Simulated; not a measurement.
Program: an electronic-structure code.

Input:

```yaml
crystal:
  periodic: [false, false, false]
  atoms:
    - { symbol: B, position_ang: [-0.115579, -0.484069, -0.265959] }
    - { symbol: Cl, position_ang: [-0.109959, -0.454951, 1.508547] }
    - { symbol: H, position_ang: [0.934473, -0.437142, -0.852676] }
    - { symbol: "N", position_ang: [-1.320135, -0.562087, -0.945493] }
    - { symbol: H, position_ang: [-2.217696, -0.599974, -0.478585] }
    - { symbol: H, position_ang: [-1.368511, -0.579358, -1.955425] }
    - { symbol: H, position_ang: [-0.042264, 3.2645, 1.793262] }
    - { symbol: H, position_ang: [-0.027128, 2.502982, 1.792629] }
basis:
  gaussian: { orbitals: def2-SVP }
hamiltonian:
  xc: pbe0
  dispersion: d4
neb:
  order_check: false
  images: 9
  f_tol: 0.05
  max_iterations: 8
  final_atoms:
    - { symbol: B, position_ang: [-0.08233054, 0.45040486, -0.47621867] }
    - { symbol: Cl, position_ang: [-0.19413969, 0.53688676, 2.96493065] }
    - { symbol: H, position_ang: [0.96840497, -0.13070824, -0.59788061] }
    - { symbol: "N", position_ang: [-1.25674835, -0.12598438, -0.92577333] }
    - { symbol: H, position_ang: [-1.29076555, -1.04087815, -1.35732642] }
    - { symbol: H, position_ang: [-2.16406084, 0.3134532, -0.8367547] }
    - { symbol: H, position_ang: [-0.13616368, 1.55600306, 0.02660132] }
    - { symbol: H, position_ang: [-0.11099531, 1.09072388, 1.79872176] }
  initial_path: idpp
  optimiser: bfgs
```

Command:

```bash
$ dft run input.yaml --threads 1 --pin off --max-ram 2048MiB --backend cpu --events-out ev --progress --plain --runs-dir out
```

Problem. What does the program answer?

Solution. The input was rejected before any iteration.

```
Error: YAML parse error: error: line 32 column 14: unknown variant `bfgs`, expected one of quadratic_models, fire, lbfgs
  --> <input>:32:14
   |
30 |     - { symbol: H, position_ang: [-0.11099531, 1.09072388, 1.79872176] }
31 |   initial_path: idpp
32 |   optimiser: bfgs
   |              ^ unknown variant `bfgs`, expected one of quadratic_models, fire, lbfgs
```

Cost: the PBE0-D4/def2-SVP path search behind this (8 atoms in its input) lasted 0.02 s of wall time on one thread of Arm Neoverse V2. The host was shared with other jobs. The program was a development build.
